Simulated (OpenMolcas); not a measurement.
# A workflow on triplet BH2Cl

Wanted: a single-point energy (UHF/STO-3G), then the energy (CASSCF(2,2)/STO-3G), then the energy (CASPT2(2,2)/STO-3G), then the energy (SC-NEVPT2(2,2)/STO-3G), then a single-point energy (MRCI(2,2)/STO-3G) of triplet BH2Cl. 

Program for the calculation: OpenMolcas 26.06.

## Step 1: Starting point

The species is BH2Cl (4 atoms), meant as a triplet with charge 0. As SMILES of the parent species, `BCl`. Geometry: relaxed at PBE0-D4/def2-TZVP. That shape belongs to the parent species and isn't relaxed for this state.

Bond lengths: B1–Cl2 1.733 Å, B1–H3 1.190 Å, B1–H4 1.190 Å. Angles: Cl2–B1–H3 118.1°, Cl2–B1–H4 118.1°, H3–B1–H4 123.7°.

## Step 2: A single-point energy at UHF/STO-3G (run 1)

File step1.input:

```
&gateway
baslib=$CurrDir
coord
4
angstrom
B       -0.116700       0.021700      -0.075300
Cl       1.365000      -0.395300       0.721200
H       -1.106200      -0.559500       0.240400
H       -0.086600       0.872800      -0.906600
basis=STO-3G
group=NoSym
&seward
&scf
uhf
spin=3
scramble=0.25
prorbitals=1 1
```

The basis set STO-3G is read from a file made from the Basis Set Exchange's data (not shown).

Launch:

```bash
$ export MOLCAS_MEM=1860
$ pymolcas step1.input > step1.log
```

Standard output:

```text
--- Start Module: gateway ---
[...]
--- Stop Module: gateway /rc=_RC_ALL_IS_WELL_ ---
--- Start Module: seward ---
[...]
      Basis functions           16
--- Stop Module: seward /rc=_RC_ALL_IS_WELL_ ---
--- Start Module: scf ---
[...]
       Convergence after  21 Iterations
[...]
::    Total SCF energy                               -479.8996361095
[...]
      Total spin, S                                     1.0011441941
[...]
      Total electronic charge=   24.000000
      Total            charge=   -0.000000
[...]
      Dipole Moment (debye):
      Origin of the operator (angstrom)=    0.9427   -0.2765    0.4942
                   X=  1.1928E+00               Y= -3.3590E-01               Z=  6.4142E-01           Total=  1.3954E+00
      Quadrupole Moment (debye*angstrom):
[...]
--- Stop Module: scf /rc=_RC_ALL_IS_WELL_ ---
[...]
```

Run time: 1.9 s. Hardware: 1 thread of Arm Neoverse V1, shared host; peak memory 0.37 GiB.

## Step 3: The energy at CASSCF(2,2)/STO-3G (run 2)

File step2.inp:

```
&GATEWAY
 BASLIB
 $CurrDir
 COORD
 4
 angstrom
 B       -0.116700       0.021700      -0.075300
 Cl       1.365000      -0.395300       0.721200
 H       -1.106200      -0.559500       0.240400
 H       -0.086600       0.872800      -0.906600
 BASIS
 STO-3G
 GROUP
 NoSym

&SEWARD

&RASSCF
 FILEORB
 $CurrDir/step1.UnaOrb
 SPIN
 3
 NACTEL
 2 0 0
 INACTIVE
 11
 RAS2
 2
 ORBLISTING
 Nothing
```

The basis set STO-3G is read from a file made from the Basis Set Exchange's data (not shown).

Launch:

```bash
$ export MOLCAS_MEM=1860
$ pymolcas step2.inp > step2.log
```

Standard output:

```text
--- Start Module: gateway ---
[...]
--- Stop Module: gateway /rc=_RC_ALL_IS_WELL_ ---
--- Start Module: seward ---
[...]
      Basis functions           16
--- Stop Module: seward /rc=_RC_ALL_IS_WELL_ ---
--- Start Module: rasscf ---
[...]
      Number of active orbitals                  2
[...]
      Spin quantum number                      1.0
[...]
      Active orbitals                            2
[...]
      Number of CSFs                             1
[...]
      Number of root(s) required                 1
[...]
      Convergence after  8 iterations
[...]
      printout of CI-coefficients larger than  0.05 for root  1
      energy=    -479.898222
      conf/sym  11     Coeff  Weight
             1  uu   1.00000 1.00000
      Natural orbitals and occupation numbers for root  1
      sym 1:   1.000000   1.000000
      ************************************************************************************************************************
      *                                                    Final results                                                     *
[...]
::    RASSCF root number  1 Total energy:   -479.89822202
[...]
      Total electronic charge=   24.000000
      Total            charge=   -0.000000
[...]
      Dipole Moment (debye):
      Origin of the operator (angstrom)=    0.9427   -0.2765    0.4942
                   X=  1.1417E+00               Y= -3.2152E-01               Z=  6.1397E-01           Total=  1.3356E+00
      Quadrupole Moment (debye*angstrom):
[...]
--- Stop Module: rasscf /rc=_RC_ALL_IS_WELL_ ---
[...]
```

It took 1.7 s on 1 thread of Arm Neoverse V1, shared host; peak memory 0.37 GiB.

## Step 4: A single-point energy at CASPT2(2,2)/STO-3G (run 3)

File step3.input:

```
&GATEWAY
BasLib
$CurrDir
Coord
4
angstrom
B       -0.116700       0.021700      -0.075300
Cl       1.365000      -0.395300       0.721200
H       -1.106200      -0.559500       0.240400
H       -0.086600       0.872800      -0.906600
Basis
STO-3G
Group
NoSym
&SEWARD
&RASSCF
FileOrb
$CurrDir/step2.RasOrb
Spin
3
Nactel
2 0 0
Inactive
11
Ras2
2
OrbListing
Nothing
&CASPT2
Imaginary
0.1
Frozen
6
```

The basis set STO-3G is read from a file made from the Basis Set Exchange's data (not shown).

Launch:

```bash
$ export MOLCAS_MEM=1860
$ pymolcas step3.input > step3.log
```

Standard output:

```text
--- Start Module: gateway ---
[...]
--- Stop Module: gateway /rc=_RC_ALL_IS_WELL_ ---
[...]
      Basis functions           16
[...]
--- Start Module: rasscf ---
[...]
      Number of active orbitals                  2
[...]
      Spin quantum number                      1.0
[...]
      Active orbitals                            2
[...]
      Number of CSFs                             1
[...]
      Number of root(s) required                 1
[...]
      Convergence after  4 iterations
[...]
      printout of CI-coefficients larger than  0.05 for root  1
      energy=    -479.898222
      conf/sym  11     Coeff  Weight
             1  uu   1.00000 1.00000
      Natural orbitals and occupation numbers for root  1
      sym 1:   1.000000   1.000000
      ************************************************************************************************************************
      *                                                    Final results                                                     *
[...]
::    RASSCF root number  1 Total energy:   -479.89822202
[...]
      Total electronic charge=   24.000000
      Total            charge=   -0.000000
[...]
      Dipole Moment (debye):
      Origin of the operator (angstrom)=    0.9427   -0.2765    0.4942
                   X=  1.1417E+00               Y= -3.2152E-01               Z=  6.1397E-01           Total=  1.3356E+00
      Quadrupole Moment (debye*angstrom):
[...]
--- Stop Module: rasscf /rc=_RC_ALL_IS_WELL_ ---
--- Start Module: caspt2 ---
[...]
 ###    WARNING: User changed nr of frozen orbitals.                         ###
 ###############################################################################
[...]
      E2 (Variational):          -0.0404965600
      Total energy:            -479.9387185809
[...]
      Reference weight:           0.98012
[...]
::    CASPT2 Root  1     Total energy:   -479.93871858
[...]
--- Stop Module: caspt2 /rc=_RC_ALL_IS_WELL_ ---
[...]
```

Run time: 1.7 s. Hardware: 1 thread of Arm Neoverse V1, shared host; peak memory 0.37 GiB.

## Step 5: The energy at SC-NEVPT2(2,2)/STO-3G (run 4)

File step4.input:

```
>>> EXPORT MOLCAS_PRINT=2

&GATEWAY
 BasLib = $CurrDir
 Coord
 4
 angstrom
 B       -0.116700       0.021700      -0.075300
 Cl       1.365000      -0.395300       0.721200
 H       -1.106200      -0.559500       0.240400
 H       -0.086600       0.872800      -0.906600
 Basis = STO-3G
 Group = NoSym

&SEWARD

&RASSCF
 FileOrb = $CurrDir/step2.RasOrb
 Spin = 3
 Nactel = 2 0 0
 Inactive = 11
 Ras2 = 2
 OrbListing = Nothing

&CASPT2
 SC-NEVPT2
 Frozen = 6
```

The basis set STO-3G is read from a file made from the Basis Set Exchange's data (not shown).

Launch:

```bash
$ export MOLCAS_MEM=1860
$ pymolcas step4.input > step4.log
```

Standard output:

```text
--- Start Module: gateway ---

                                              &GATEWAY

                       available to each process: 1.9 GB of memory, 1 thread

 Basis Set     1 Label: B.STO-3G
 Basis set is read from library:.
 basistype.tbl is not found

 Basis Set     2 Label: CL.STO-3G
 Basis set is read from library:.
 basistype.tbl is not found

 Basis Set     3 Label: H.STO-3G
 Basis set is read from library:.
 basistype.tbl is not found

++    Symmetry information:
      ---------------------

                    Character Table for C1

                             E
                    a        1  x, y, xy, Rz, z, xz, Ry, yz, Rx, I
--

++    Basis set information:
      ----------------------

      Basis set label: B.STO-3G.........

[... 193 lines left out ...]
                                         RASSCF iterations: Energy and convergence statistics
[... 19 lines left out ...]
      printout of CI-coefficients larger than  0.05 for root  1
[... 4 lines left out ...]
      Natural orbitals and occupation numbers for root  1
[... 10 lines left out ...]
      RASSCF energy for state  1                   -479.89822202
[... 13 lines left out ...]
      Von Neumann Entropy (Root   1) =  1.00000
[... 57 lines left out ...]
      Spin density orbitals for root   1 are written to the SPDORB.1 file
[... 74 lines left out ...]
 Compute H0 matrices for state    1
[... 4 lines left out ...]
********************************************************************************
  NEVPT2 EQUATION SOLUTION
--------------------------------------------------------------------------------
 ###############################################################################
 ###    Location: AixRd                                                      ###
 ###    File: LUCIEX                                                         ###
 ###    Premature abort while reading buffer from disk                       ###
 ###    End of file reached                                                  ###
 ###############################################################################

--- Stop Module: caspt2 /rc=-6 ---

.########################.
.# Non-zero return code #.
.########################.

    Timing: Wall=1.48 User=1.15 System=0.32
```

Run time: 1.7 s. Hardware: 1 thread of Arm Neoverse V1, shared host; peak memory 0.37 GiB.

The program stopped with an error.

## Step 6: The energy at MRCI(2,2)/STO-3G (run 5)

File step5.inp:

```
&GATEWAY
BASLIB = $CurrDir
COORD
4
angstrom
B       -0.116700       0.021700      -0.075300
Cl       1.365000      -0.395300       0.721200
H       -1.106200      -0.559500       0.240400
H       -0.086600       0.872800      -0.906600
BASIS = STO-3G
GROUP = NoSym
&SEWARD
&RASSCF
FILEORB = $CurrDir/step2.RasOrb
SPIN = 3
NACTEL = 2 0 0
INACTIVE = 11
RAS2 = 2
ORBLISTING = Nothing
&MOTRA
LUMORB
FROZEN = 6
&GUGA
ELECTRONS = 12
SPIN = 3
INACTIVE = 5
ACTIVE = 2
CIALL = 1
&MRCI
SDCI
```

The basis set STO-3G is read from a file made from the Basis Set Exchange's data (not shown).

Launch:

```bash
$ export MOLCAS_MEM=1860
$ pymolcas step5.inp > step5.log
```

Standard output:

```text
--- Start Module: gateway ---
[...]
--- Stop Module: gateway /rc=_RC_ALL_IS_WELL_ ---
[...]
      Basis functions           16
[...]
      Number of active orbitals                  2
[...]
      Spin quantum number                      1.0
[...]
      Active orbitals                            2
[...]
      Number of CSFs                             1
[...]
      Number of root(s) required                 1
[...]
      Convergence after  4 iterations
[...]
      printout of CI-coefficients larger than  0.05 for root  1
      energy=    -479.898222
      conf/sym  11     Coeff  Weight
             1  uu   1.00000 1.00000
      Natural orbitals and occupation numbers for root  1
      sym 1:   1.000000   1.000000
      ************************************************************************************************************************
      *                                                    Final results                                                     *
[...]
::    RASSCF root number  1 Total energy:   -479.89822202
[...]
      Dipole Moment (debye):
      Origin of the operator (angstrom)=    0.9427   -0.2765    0.4942
                   X=  1.1417E+00               Y= -3.2152E-01               Z=  6.1397E-01           Total=  1.3356E+00
      Quadrupole Moment (debye*angstrom):
[...]
      *** WARNING: Default frozen orbitals is overwritten by user input.
      *** Default values:   6
[...]
--- Start Module: guga ---
[...]
--- Stop Module: guga /rc=_RC_ALL_IS_WELL_ ---
--- Start Module: mrci ---
[...]
       (But an ACPF correction will be computed)
       USE THE DEFAULT ACPF G-VALUE GFAC=  0.16666666666666666
[...]
                      CI ENERGY:  -479.95915458
[...]
                ACPF CORRECTION:    -0.00294596
[...]
      Total electronic charge=   24.000000
      Total            charge=   -0.000000
[...]
     ACPF CORRECTION:     -0.00294596
[...]
  CI State   1     Total energy:   -479.95915458     QDav:     -0.00356967     QACPF:     -0.00294596
[...]
--- Stop Module: mrci /rc=_RC_ALL_IS_WELL_ ---
[...]
```

Run time: 1.8 s. Hardware: 1 thread of Arm Neoverse V1, shared host; peak memory 0.37 GiB.

## Step 7: Outcome

```
                                                 quantity                value
                          run 1, UHF/STO-3G: total energy        -479.89964 Eh
                         run 1, UHF/STO-3G: dipole moment               1.40 D
    run 1, UHF/STO-3G: HOMO energy (highest over α and β)             -5.13 eV
     run 1, UHF/STO-3G: LUMO energy (lowest over α and β)             -1.52 eV
                                  run 1, UHF/STO-3G: ⟨S²⟩                2.003
                  run 2, CASSCF(2,2)/STO-3G: total energy        -479.89822 Eh
run 2, CASSCF(2,2)/STO-3G: dipole moment (CASSCF density)               1.34 D
                  run 3, CASPT2(2,2)/STO-3G: total energy        -479.93872 Eh
run 3, CASPT2(2,2)/STO-3G: dipole moment (CASSCF density)               1.34 D
                    run 5, MRCI(2,2)/STO-3G: total energy        -479.95915 Eh
  run 5, MRCI(2,2)/STO-3G: dipole moment (CASSCF density)               1.34 D
                             run 4, SC-NEVPT2(2,2)/STO-3G  no result (crashed)
```

Mulliken charges (run 2, CASSCF(2,2)/STO-3G) run from -0.09 on B1 to +0.09 on Cl2. Mulliken charges (run 3, CASPT2(2,2)/STO-3G) of the CASSCF density run from -0.09 on B1 to +0.09 on Cl2; they depend strongly on the basis. 1 of the 5 runs did not end normally.
